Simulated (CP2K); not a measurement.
# BHF2 (SMILES FBF) at GFN1-xTB

What is the vertical singlet–triplet gap of BHF2 at GFN1-xTB? 

Program for the calculation: CP2K 2026.2.

3 further runs of the same task are left out: 1 that didn't finish, 2 set aside as unsound or not needed.

## Step 1: Starting point

BHF2 has 4 atoms, charge 0, and is taken as a singlet. SMILES: `FBF`. The shape is that of a PBE0-D4/def2-TZVP optimisation.

Bond lengths: F1–B2 1.313 Å, B2–F3 1.313 Å, B2–H4 1.191 Å. Angles: F1–B2–F3 118.1°, F1–B2–H4 121.0°, F3–B2–H4 121.0°.

## Step 2: The energy at GFN1-xTB

run.inp

```
&GLOBAL
    PROJECT_NAME run
    RUN_TYPE ENERGY
    PRINT_LEVEL MEDIUM
&END GLOBAL

&FORCE_EVAL
    METHOD QUICKSTEP
    &DFT
        CHARGE 0
        MULTIPLICITY 1
        &QS
            METHOD XTB
            EPS_DEFAULT 1.0E-10
            &XTB
                GFN_TYPE 1
                CHECK_ATOMIC_CHARGES F
            &END XTB
        &END QS
        &POISSON
            PERIODIC NONE
            POISSON_SOLVER ANALYTIC
        &END POISSON
        &SCF
            SCF_GUESS ATOMIC
            EPS_SCF 1.0E-07
            MAX_SCF 30
            &OT ON
                MINIMIZER DIIS
                PRECONDITIONER FULL_ALL
            &END OT
            &OUTER_SCF
                EPS_SCF 1.0E-07
                MAX_SCF 10
            &END OUTER_SCF
        &END SCF
        &PRINT
            &MOMENTS
                PERIODIC F
                REFERENCE COM
                MAX_MOMENT 1
            &END MOMENTS
            &MO_CUBES
                NLUMO 1
                NHOMO -1
                WRITE_CUBE F
            &END MO_CUBES
            &HIRSHFELD OFF
            &END HIRSHFELD
        &END PRINT
    &END DFT
    &SUBSYS
        &CELL
            ABC [angstrom] 14.2 13.5 13.2
            PERIODIC NONE
        &END CELL
        &COORD
            UNIT bohr
            F      2.1813109     0.8634159    -0.6838919
            B     -0.0035905    -0.0585815     0.0476211
            F     -2.0700060     0.9990982    -0.8294008
            H     -0.1077144    -1.8039326     1.4656716
        &END COORD
        &TOPOLOGY
            &CENTER_COORDINATES
            &END CENTER_COORDINATES
        &END TOPOLOGY
    &END SUBSYS
&END FORCE_EVAL
```

Run with:

```
$ OMP_NUM_THREADS=1 cp2k.psmp -i run.inp > run.out 2>&1
```

Standard output:

```text
CP2K| version string:                                       CP2K version 2026.2
[...]
 GLOBAL| Method name                                                        CP2K
[...]
 GLOBAL| Run type                                                         ENERGY
[...]
                             - Atoms:                                          4
[...]
                             - Spherical basis functions:                     14
[...]
 Number of electrons:                                                         18
[...]
     1 OT DIIS     0.15E+00    0.0     0.17354297       -12.1830967537 -1.22E+01
[...]
    12 OT DIIS     0.15E+00    0.0     0.00000004       -12.2920925629 -1.75E-12
  *** SCF run converged in    12 steps ***
[...]
 TB_DIPOLE| Moment [Debye]         -0.06449094      -1.07092552       0.87016466
 TB_DIPOLE| Derivative [a.u.]       0.00000000       0.00000000       0.00000000
[...]
 ENERGY| Total FORCE_EVAL ( QS ) energy [hartree]            -12.292092562864097
[...]
```

It took 0.42 s on 1 thread of Arm Neoverse V1, shared host.

## Step 3: The triplet at the same level

molecule.inp

```
&FORCE_EVAL
 METHOD QUICKSTEP
 &DFT
  MULTIPLICITY 3
  UKS T
  &QS
   METHOD XTB
   EPS_DEFAULT 1.0E-10
   &XTB
    GFN_TYPE 1
    CHECK_ATOMIC_CHARGES F
   &END XTB
  &END QS
  &POISSON
   PERIODIC NONE
   POISSON_SOLVER ANALYTIC
  &END POISSON
  &SCF
   SCF_GUESS ATOMIC
   EPS_SCF 1.0E-07
   MAX_SCF 30
   &OT
    MINIMIZER DIIS
    PRECONDITIONER FULL_ALL
   &END OT
   &OUTER_SCF
    EPS_SCF 1.0E-07
    MAX_SCF 10
   &END OUTER_SCF
  &END SCF
  &PRINT
   &MOMENTS
    PERIODIC F
    REFERENCE COM
    MAX_MOMENT 1
   &END MOMENTS
   &MO_CUBES
    NLUMO 1
    NHOMO -1
    WRITE_CUBE F
   &END MO_CUBES
   &HIRSHFELD OFF
   &END HIRSHFELD
  &END PRINT
 &END DFT
 &SUBSYS
  &CELL
   ABC 14.2 13.5 13.2
   PERIODIC NONE
  &END CELL
  &COORD
   UNIT bohr
   F      2.1813109     0.8634159    -0.6838919
   B     -0.0035905    -0.0585815     0.0476211
   F     -2.0700060     0.9990982    -0.8294008
   H     -0.1077144    -1.8039326     1.4656716
  &END COORD
  &TOPOLOGY
   &CENTER_COORDINATES
   &END CENTER_COORDINATES
  &END TOPOLOGY
 &END SUBSYS
&END FORCE_EVAL
&GLOBAL
 PROJECT_NAME molecule
 RUN_TYPE ENERGY
 PRINT_LEVEL MEDIUM
&END GLOBAL
```

Run with:

```
$ OMP_NUM_THREADS=1 cp2k.psmp molecule.inp > molecule.out
```

Standard output:

```text
CP2K| version string:                                       CP2K version 2026.2
[...]
 GLOBAL| Method name                                                        CP2K
[...]
 GLOBAL| Run type                                                         ENERGY
[...]
                             - Atoms:                                          4
[...]
                             - Spherical basis functions:                     14
[...]
 Number of electrons:                                                         10
[...]
     1 OT DIIS     0.15E+00    0.0     0.05512030       -11.9385006226 -1.19E+01
[...]
    12 OT DIIS     0.15E+00    0.0     0.00000006       -12.0176827518 -4.04E-12
  *** SCF run converged in    12 steps ***
[...]
 TB_DIPOLE| Moment [Debye]         -0.11632179      -1.94418893       1.57965914
 TB_DIPOLE| Derivative [a.u.]       0.00000000       0.00000000       0.00000000
[...]
 ENERGY| Total FORCE_EVAL ( QS ) energy [hartree]            -12.017682751780715
[...]
```

Wall time 0.52 s (1 thread of Arm Neoverse V1, shared host).

## Step 4: What came out

Level: GFN1-xTB.

```
                                          quantity         value
                             singlet: total energy  -12.29209 Eh
singlet: dipole moment (from atomic charges alone)        1.38 D
                              singlet: HOMO energy     -13.67 eV
                        singlet: dispersion energy  -1.02 kJ/mol
                             triplet: total energy  -12.01768 Eh
triplet: dipole moment (from atomic charges alone)        2.51 D
       triplet: HOMO energy (highest over α and β)      -5.55 eV
                        triplet: dispersion energy  -1.02 kJ/mol
  vertical energy of the triplet above the singlet      7.467 eV
```

In words: The method runs without spin polarisation, so open shells lack the exchange term that lowers high spin: such gaps come out too high and can have the wrong sign. At this shape the triplet lies 7.47 eV (172 kcal/mol) above the singlet. The dipole (singlet) comes from point charges on the atoms alone, without atomic dipoles, so it is partial. The dipole (triplet) comes from point charges on the atoms alone, without atomic dipoles, so it is partial.
